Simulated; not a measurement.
Input for the program: R-r2SCAN/def2-TZVPPD on CH6Si (SMILES C[SiH3]) with ghost functions, monomers drawn apart or pushed together. Files ending in .json are basis or fitting sets from the Basis Set Exchange.

Input:
```yaml
crystal:
  periodic: [false, false, false]
  atoms:
    - {symbol: C, position_ang: [0.57043179, 1.14073030, 3.58429388]}
    - {symbol: Si, position_ang: [-0.23272056, -0.53932859, 3.80743260]}
    - {symbol: H, position_ang: [0.65760490, 1.39176593, 2.52639689]}
    - {symbol: H, position_ang: [1.57126274, 1.15315708, 4.01975089]}
    - {symbol: H, position_ang: [-0.01892170, 1.92015976, 4.07071381]}
    - {symbol: H, position_ang: [-1.59390343, -0.55322345, 3.21887649]}
    - {symbol: H, position_ang: [-0.34666478, -0.87412861, 5.24839831]}
    - {symbol: H, position_ang: [0.57034005, -1.59720359, 3.14749839]}
basis:
  gaussian:
    orbitals: def2-TZVPPD.json
    ghost_atoms:
      - {symbol: C, position_ang: [-0.08744108, 0.01240354, 0.32097134]}
      - {symbol: H, position_ang: [-0.33357381, -0.40106950, -0.65602036]}
      - {symbol: H, position_ang: [0.57247743, -0.67456127, 0.84870774]}
      - {symbol: H, position_ang: [0.41208120, 0.97190498, 0.19233665]}
      - {symbol: H, position_ang: [-1.00193496, 0.15110197, 0.89594749]}
hamiltonian:
  xc: {name: r2SCAN}
scf: {lower_state_search: off}
```

The log:

```
WARN dft: RAYON_NUM_THREADS=2 ignored (pool sized by the plan → 2); use --threads N
Functional definition: r2SCAN
these checks for a lower state are left out or cut short: stability, starts, cluster_reference, orbital_swaps, neighbouring_geometries, increment
integrals: 0.21 GiB planned
1197 factors; their error is unknown
mean field: 1.63 GiB planned
mean field evaluation 1: about -9005.1442 eV, gradient 5.4e1 eV
mean field evaluation 2: about -8999.5811 eV, gradient 6.5e1 eV
mean field evaluation 4: about -9011.7120 eV, gradient 1.4e0 eV
mean field evaluation 8: about -9011.6918 eV, gradient 4.6e-1 eV
mean field evaluation 16: about -9011.6921 eV, gradient 8.4e-6 eV
mean field -9011.69205762 eV, -331.1735747732 hartree, gradient 8.4e-6 eV, S^2 0.000000; 0 other end points of the search recorded, 0 dependent functions left out
reference -9011.69207125 eV, -331.1735752742 hartree; 13, 13 occupied and 279, 279 virtual orbitals, 1197 factors
Total energy: -9011.69207125 eV, -331.1735752742 hartree
Checks for a lower state left out: stability, starts, cluster_reference, orbital_swaps, neighbouring_geometries, increment
```

The calculation finished and met its thresholds.

Cost: around 5 core-seconds (rough).
